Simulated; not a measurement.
## Molecular dynamics of CH5B

The input (input.yaml):

```yaml
crystal:
  periodic: [false, false, false]
  atoms:
    - { symbol: B, position_ang: [7.2e-05, -0.015092, 0.024039] }
    - { symbol: C, position_ang: [-0.010322, -0.067008, 1.571387] }
    - { symbol: H, position_ang: [-0.956702, -0.374657, 2.019811] }
    - { symbol: H, position_ang: [0.820574, -0.610976, 2.024155] }
    - { symbol: H, position_ang: [0.129156, 0.989724, 1.862994] }
    - { symbol: H, position_ang: [1.027109, -0.098548, -0.588379] }
    - { symbol: H, position_ang: [-1.009886, 0.176556, -0.592506] }
basis:
  gaussian: { orbitals: def2-TZVP }
hamiltonian:
  xc: pbe0
md:
  timestep: 0.25
  n_steps: 100
  ensemble: nve
  temperature: 300.0
  initial_velocities: maxwell_boltzmann
  seed: 566767
```

Run as:

```bash
$ dft run input.yaml --threads 2 --pin off --max-ram 3072MiB --backend cpu --events-out ev --progress --plain --runs-dir out
```

It starts from a relaxed structure.

Output, in part (one step line in 4, the closing report, with atoms numbered from 0):

```
md step     0: t =     0.00 fs  T =   300.0 K  F+E_penalty+E_count = -1792.32393064 eV  E_kin = 0.193890 eV  conserved = -1792.13004064 eV  (23 SCF iters)
md step     4: t =     1.00 fs  T =   236.5 K  F+E_penalty+E_count = -1792.28270286 eV  E_kin = 0.152830 eV  conserved = -1792.12987284 eV  (30 SCF iters)
md step     8: t =     2.00 fs  T =   114.8 K  F+E_penalty+E_count = -1792.20368779 eV  E_kin = 0.074214 eV  conserved = -1792.12947415 eV  (30 SCF iters)
md step    12: t =     3.00 fs  T =    71.4 K  F+E_penalty+E_count = -1792.17555070 eV  E_kin = 0.046120 eV  conserved = -1792.12943110 eV  (30 SCF iters)
md step    16: t =     4.00 fs  T =   123.9 K  F+E_penalty+E_count = -1792.20979383 eV  E_kin = 0.080068 eV  conserved = -1792.12972558 eV  (30 SCF iters)
md step    20: t =     5.00 fs  T =   172.9 K  F+E_penalty+E_count = -1792.24159908 eV  E_kin = 0.111744 eV  conserved = -1792.12985549 eV  (30 SCF iters)
md step    24: t =     6.00 fs  T =   162.6 K  F+E_penalty+E_count = -1792.23487133 eV  E_kin = 0.105100 eV  conserved = -1792.12977148 eV  (29 SCF iters)
md step    28: t =     7.00 fs  T =   116.7 K  F+E_penalty+E_count = -1792.20503632 eV  E_kin = 0.075399 eV  conserved = -1792.12963771 eV  (30 SCF iters)
md step    32: t =     8.00 fs  T =    85.1 K  F+E_penalty+E_count = -1792.18454952 eV  E_kin = 0.055009 eV  conserved = -1792.12954017 eV  (24 SCF iters)
md step    36: t =     9.00 fs  T =   105.2 K  F+E_penalty+E_count = -1792.19754975 eV  E_kin = 0.068001 eV  conserved = -1792.12954906 eV  (29 SCF iters)
md step    40: t =    10.00 fs  T =   172.2 K  F+E_penalty+E_count = -1792.24100364 eV  E_kin = 0.111290 eV  conserved = -1792.12971387 eV  (28 SCF iters)
md step    44: t =    11.00 fs  T =   227.3 K  F+E_penalty+E_count = -1792.27681560 eV  E_kin = 0.146916 eV  conserved = -1792.12989935 eV  (28 SCF iters)
md step    48: t =    12.00 fs  T =   211.9 K  F+E_penalty+E_count = -1792.26679658 eV  E_kin = 0.136974 eV  conserved = -1792.12982244 eV  (29 SCF iters)
md step    52: t =    13.00 fs  T =   156.5 K  F+E_penalty+E_count = -1792.23074293 eV  E_kin = 0.101166 eV  conserved = -1792.12957716 eV  (30 SCF iters)
md step    56: t =    14.00 fs  T =   140.2 K  F+E_penalty+E_count = -1792.22020576 eV  E_kin = 0.090594 eV  conserved = -1792.12961189 eV  (30 SCF iters)
md step    60: t =    15.00 fs  T =   153.6 K  F+E_penalty+E_count = -1792.22906115 eV  E_kin = 0.099269 eV  conserved = -1792.12979243 eV  (29 SCF iters)
md step    64: t =    16.00 fs  T =   135.8 K  F+E_penalty+E_count = -1792.21753399 eV  E_kin = 0.087767 eV  conserved = -1792.12976736 eV  (27 SCF iters)
md step    68: t =    17.00 fs  T =    88.5 K  F+E_penalty+E_count = -1792.18681994 eV  E_kin = 0.057208 eV  conserved = -1792.12961202 eV  (29 SCF iters)
md step    72: t =    18.00 fs  T =    63.5 K  F+E_penalty+E_count = -1792.17053057 eV  E_kin = 0.041017 eV  conserved = -1792.12951369 eV  (30 SCF iters)
md step    76: t =    19.00 fs  T =    96.2 K  F+E_penalty+E_count = -1792.19175099 eV  E_kin = 0.062197 eV  conserved = -1792.12955408 eV  (29 SCF iters)
md step    80: t =    20.00 fs  T =   172.0 K  F+E_penalty+E_count = -1792.24085510 eV  E_kin = 0.111138 eV  conserved = -1792.12971661 eV  (30 SCF iters)
md step    84: t =    21.00 fs  T =   232.0 K  F+E_penalty+E_count = -1792.27979723 eV  E_kin = 0.149913 eV  conserved = -1792.12988406 eV  (29 SCF iters)
md step    88: t =    22.00 fs  T =   220.1 K  F+E_penalty+E_count = -1792.27209594 eV  E_kin = 0.142225 eV  conserved = -1792.12987076 eV  (30 SCF iters)
md step    92: t =    23.00 fs  T =   149.6 K  F+E_penalty+E_count = -1792.22627916 eV  E_kin = 0.096672 eV  conserved = -1792.12960722 eV  (29 SCF iters)
md step    96: t =    24.00 fs  T =   115.3 K  F+E_penalty+E_count = -1792.20395433 eV  E_kin = 0.074511 eV  conserved = -1792.12944366 eV  (25 SCF iters)
md step   100: t =    25.00 fs  T =   169.5 K  F+E_penalty+E_count = -1792.23923272 eV  E_kin = 0.109537 eV  conserved = -1792.12969601 eV  (24 SCF iters)
Total energy: -1792.23925968 eV, -65.8635779698 hartree
Atom 0 at     0.000028    -0.016502     0.024056 Å, force     0.027169     0.121715     0.473979 eV/Å
Atom 1 at    -0.010260    -0.068080     1.574525 Å, force     1.676821     1.352805    -0.754567 eV/Å
Atom 2 at    -0.933647    -0.372263     1.952495 Å, force    -1.469498    -0.818680     0.900715 eV/Å
Atom 3 at     0.864363    -0.575579     1.989090 Å, force    -0.288317    -0.090731     0.206536 eV/Å
Atom 4 at     0.068717     1.003443     1.912777 Å, force     0.051207    -0.573855    -0.328641 eV/Å
Atom 5 at     0.994287    -0.171340    -0.587644 Å, force     0.444596    -0.075934    -0.264026 eV/Å
Atom 6 at    -0.983733     0.225732    -0.578218 Å, force    -0.441978     0.084680    -0.233997 eV/Å
Dipole moment:    -0.007085     0.017932     0.143291 e Å
```

All steps were run. The conserved energy stayed within 0.094 meV per atom of its start (net change 0.049 meV per atom), so the integration is sound. A run of 0.025 ps of so small a system gives no equilibrium averages.

The same pairs are bonded in the first frame and the last. Pairs count as bonded within 1.25 times the sum of covalent radii (0.12 Å more for H–H).

Last frame:

```xyz
7
Properties=species:S:1:pos:R:3
B 0.000 -0.017 0.024
C -0.010 -0.068 1.575
H -0.934 -0.372 1.952
H 0.864 -0.576 1.989
H 0.069 1.003 1.913
H 0.994 -0.171 -0.588
H -0.984 0.226 -0.578
```

The run took 80 s on 2 threads of Arm Neoverse V1, on a shared host, peak memory 0.12 GiB.
